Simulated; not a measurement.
C3H4O2 can be A, `C=COC=O`, or B, `O=CC1CO1`.

Computed with an electronic-structure code on PBE0-D4/def2-TZVP structures; ΔE is electronic, products minus reactants. CCSD(T)/CBS is the MP2 limit (def2-TZVPP, def2-QZVPP) plus CCSD(T) − MP2 in def2-TZVPP, frozen cores. Functionals use def2-TZVPP. B3LYP here is the variant with VWN-RPA as its local correlation; programs differ in this. Each species was taken in one conformer, which may not be the lowest.

A:

Z-matrix (Å, degrees):
```
C
C 1 1.323
H 1 1.077 2 123.9
H 1 1.083 2 116.9 3 180.0
O 2 1.377 1 129.4 3 0.0
H 2 1.083 1 122.4 3 -180.0
C 5 1.342 2 123.6 1 -0.2
O 7 1.192 5 127.4 2 -0.0
H 7 1.099 5 107.7 2 180.0
```

B:

```xyz
9

O     2.034   -1.248   -0.252
C     0.882   -0.952   -0.398
C     0.129   -0.076    0.534
C    -0.785    0.918   -0.044
O    -1.278   -0.267    0.528
H     0.280   -1.311   -1.261
H     0.588    0.113    1.500
H    -0.968    1.831    0.516
H    -0.882    0.992   -1.125
```

Question: Which is lower in electronic energy at CCSD(T)/CBS, and by how much? (An estimate is asked.)

Answer: The calculation gave: A, by 20.4 kcal/mol.

Question: Give E(B) − E(A) in kcal/mol with r2SCAN-D4, PBE-D4, B3LYP-D4, HF/def2-TZVPP, B3LYP, CCSD(T)/def2-SVP, ωB97M-V. (An estimate is asked.)

Answer: Computed: r2SCAN-D4 20.1, PBE-D4 19.2, B3LYP-D4 22.8, HF/def2-TZVPP 23.0, B3LYP 22.5, CCSD(T)/def2-SVP 22.2, ωB97M-V 20.1. None reverses the order clearly.

Question: Does the order hold for the free energy at 298.15 K (harmonic terms from PBE0-D4)? (An estimate is asked.)

Answer: The calculation gave: Yes: G(B) − G(A) = +20.7 kcal/mol, for one conformer each.

Largest T1 diagnostic: 0.015.

In def2-TZVPP, CCSD(T) changes the Hartree–Fock value by −2.8 kcal/mol (the triples alone add +0.4 kcal/mol) and MP2 changes it by −4.2 kcal/mol. At CCSD(T), def2-SVP lies +1.8 kcal/mol from the extrapolated value and def2-TZVPP −0.2 kcal/mol.

Wall-clock times of runs on species here (9 atoms): PBE-D4/def2-TZVPP single point (2 runs), 1.6 to 2.9 s each; B3LYP-D4/def2-TZVPP single point (2 runs), 2.8 to 4.7 s each; r2SCAN-D4/def2-TZVPP single point (2 runs), 3.8 to 6 s each; wB97M-V/def2-TZVPP single point (2 runs), 6.5 to 12 s each; PBE0-D4/def2-TZVP relaxation (2 runs), 20 to 28 s each; PBE0-D4/def2-TZVP vibrational analysis (2 runs), 80 s to 2.3 min each. They ran on 2 to 4 threads of Arm Neoverse V1 (where recorded). Some hosts were shared, so the times are rough. The program was a development build.
